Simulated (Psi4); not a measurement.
**SiH2O2 (SMILES O[Si]O): HF/cc-pVTZ**

Aim: the vertical ionisation energy of SiH2O2 at HF/cc-pVTZ, from 2 runs. Input form: a Python script.

Program for the calculation: Psi4 1.11.

4 further runs of the same task are left out: 4 set aside as unsound or not needed. Runs told in other sessions of the task aren't counted.

### 1 The system as given

SiH2O2: 5 atoms, total charge 0, spin state singlet. SMILES: `O[Si]O`. The shape is that of a PBE0-D4/def2-TZVP optimisation. This is one conformer, not always the lowest.

Bond lengths: O1–Si2 1.642 Å, Si2–O3 1.663 Å, O1–H4 0.964 Å, O3–H5 0.960 Å. Angles: O1–Si2–O3 99.4°, Si2–O1–H4 117.5°, Si2–O3–H5 116.1°.

### 2 A single-point energy at HF/cc-pVTZ

Contents of run.py:

```python
import psi4

psi4.set_memory('1600 MB')
psi4.set_num_threads(1)
psi4.set_output_file('psi4.out', False)

geom = psi4.geometry("""
0 1
O     -2.72725274    -0.19955508    -0.51967468
Si    -0.40062194    -1.49534028     1.07279752
O      1.95775627     0.35432365     0.12963521
H     -2.32795361     1.22624328    -1.58000001
H      3.59255834    -0.02475541     0.81900730
units au
symmetry c1
""")

psi4.set_options({
    'basis': 'cc-pVTZ',
    'puream': True,
    'scf_type': 'pk',
    'd_convergence': 1e-10,
    'e_convergence': 1e-10,
})

E, wfn = psi4.energy("hf", return_wfn=True)
print('E =', round(E, 9))
```

Command:

```bash
$ python run.py
```

psi4.out:

```text
[...]
  Running in c1 symmetry.
[...]
  Nuclear repulsion =  103.646253707904961
[...]
  Multiplicity = 1
[...]
  Nalpha       = 16
  Nbeta        = 16
[...]
    Number of basis functions: 122
[...]
   @RHF iter   1:  -439.82820679978539   -9.08077e-01   4.99507e-03 ADIIS/DIIS
[...]
   @RHF iter  14:  -439.96761169713091    6.25278e-13   9.81395e-11 DIIS
[...]
    Orbital Energies [Eh]
    ---------------------
    Doubly Occupied:
       1A    -68.809538     2A    -20.567451     3A    -20.561544
       4A     -6.151579     5A     -4.254508     6A     -4.254304
       7A     -4.253343     8A     -1.362747     9A     -1.331469
      10A     -0.755465    11A     -0.709151    12A     -0.590501
      13A     -0.552859    14A     -0.551580    15A     -0.508205
      16A     -0.354641
[...]
  @RHF Final Energy:  -439.96761169713091
   => Energetics <=
    Nuclear Repulsion Energy =            103.6462537079049611
    One-Electron Energy =                -816.0899612697181738
    Two-Electron Energy =                 272.4760958646822928
    Total Energy =                       -439.9676116971309057
[...]
 Multipole Moments:
 ------------------------------------------------------------------------------------
     Multipole            Electronic (a.u.)      Nuclear  (a.u.)        Total (a.u.)
 ------------------------------------------------------------------------------------
 L = 1.  Multiply by 2.5417464519 to convert [e a0] to [Debye]
 Dipole X            :         -0.2994044            0.9827718            0.6833673
 Dipole Y            :         -0.9361859            1.2000747            0.2638888
 Dipole Z            :          0.6868764           -0.7406014           -0.0537250
 Magnitude           :                                                    0.7345166
[...]
```

The script printed:

```text
E = -439.967611697
```

Run time: 6.9 s. Hardware: 1 thread of AMD EPYC 9B14 (Zen 4), shared host; peak memory 0.81 GiB.

### 3 The doublet cation, same level

Contents of job.py:

```python
import psi4

psi4.set_memory(1600000000)
psi4.set_num_threads(1)
psi4.core.set_output_file('run.log', False)

m = psi4.geometry("""
1 2
O     -2.72725274    -0.19955508    -0.51967468
Si    -0.40062194    -1.49534028     1.07279752
O      1.95775627     0.35432365     0.12963521
H     -2.32795361     1.22624328    -1.58000001
H      3.59255834    -0.02475541     0.81900730
units bohr
symmetry c1
""")

psi4.set_options({
    'reference': 'uhf',
    'puream': True,
    'scf_type': 'pk',
    'd_convergence': 1e-10,
    'e_convergence': 1e-10,
    'maxiter': 100,
})

result = psi4.energy("scf/cc-pVTZ", molecule=m)
print('E =', round(result, 9))
```

Command:

```bash
$ python job.py
```

run.log:

```text
[...]
  Running in c1 symmetry.
[...]
  Nuclear repulsion =  103.646253707904961
[...]
  Multiplicity = 2
[...]
  Nalpha       = 16
  Nbeta        = 15
[...]
    Number of basis functions: 122
[...]
   @UHF iter   1:  -439.49075897236548   -5.70630e-01   4.89214e-03 ADIIS/DIIS
[...]
   @UHF iter  21:  -439.64874668958765   -5.68434e-14   5.58085e-11 DIIS
[...]
   @S^2 Observed:                7.591837057E-01
[...]
    Orbital Energies [Eh]
    ---------------------
    Alpha Occupied:
       1A    -69.170232     2A    -20.844155     3A    -20.814029
       4A     -6.506977     5A     -4.614292     6A     -4.609430
       7A     -4.606143     8A     -1.625865     9A     -1.583384
      10A     -1.023465    11A     -0.964371    12A     -0.867472
      13A     -0.804762    14A     -0.794767    15A     -0.751430
      16A     -0.725302
    Alpha Virtual:
      17A     -0.204132    18A     -0.117902    19A     -0.057689
      20A     -0.009484    21A      0.020437    22A      0.068698
      23A      0.133025    24A      0.162823    25A      0.171033
[...]
  @UHF Final Energy:  -439.64874668958765
   => Energetics <=
    Nuclear Repulsion Energy =            103.6462537079049611
    One-Electron Energy =                -806.9256442941687055
    Two-Electron Energy =                 263.6306438966760766
    Total Energy =                       -439.6487466895876537
  UHF NO Occupations:
  HONO-2 :   14  A 1.9995050
  HONO-1 :   15  A 1.9964282
  HONO-0 :   16  A 1.0000000
  LUNO+0 :   17  A 0.0035718
  LUNO+1 :   18  A 0.0004950
[...]
 Multipole Moments:
 ------------------------------------------------------------------------------------
     Multipole            Electronic (a.u.)      Nuclear  (a.u.)        Total (a.u.)
 ------------------------------------------------------------------------------------
 L = 1.  Multiply by 2.5417464519 to convert [e a0] to [Debye]
 Dipole X            :         -0.1897173            0.9827718            0.7930545
 Dipole Y            :         -2.0050143            1.2000747           -0.8049395
 Dipole Z            :          1.5767289           -0.7406014            0.8361274
 Magnitude           :                                                    1.4056928
[...]
```

On the terminal:

```text
E = -439.64874669
```

Wall time 8.7 s (1 thread of AMD EPYC 9B14 (Zen 4), shared host); peak memory 0.81 GiB.

### 4 Summary of results

Level: HF/cc-pVTZ.

| quantity | value |
| --- | --- |
| singlet SiH2O2: total energy | -439.96761 Eh |
| singlet SiH2O2: dipole moment | 1.87 D |
| singlet SiH2O2: HOMO energy | -9.65 eV |
| singlet SiH2O2: LUMO energy | 2.12 eV |
| singlet SiH2O2: HOMO–LUMO gap | 11.77 eV |
| doublet cation: total energy | -439.64875 Eh |
| doublet cation: HOMO energy (highest over α and β) | -19.74 eV |
| doublet cation: LUMO energy (lowest over α and β) | -7.81 eV |
| doublet cation: ⟨S²⟩ | 0.759 |
| vertical ionisation energy (to the doublet cation) | 8.677 eV |

What this shows: Removing an electron at fixed nuclei costs 8.68 eV (200 kcal/mol). The negative HOMO energy of the first species, 9.65 eV, lies 0.97 eV above that difference.
